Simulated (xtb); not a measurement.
A run for xtb: GFN1-xTB on CH6Si (SMILES C[SiH3]).

```
$ xtb mol.xyz --gfn 1 --sp --chrg 0 --uhf 0
8

C      0.86254922    -0.20799046     4.69388083
Si    -0.80826403     0.11003255     3.90468832
H      1.64090468    -0.28096149     3.93310585
H      0.85256855    -1.14032524     5.26140621
H      1.12912042     0.60025416     5.37734154
H     -0.79315160     1.37732419     3.13397326
H     -1.86567085     0.20998596     4.94063946
H     -1.17018300    -0.99013059     2.97790949
```

What total energy does the run end on?

-7.2040 hartree.
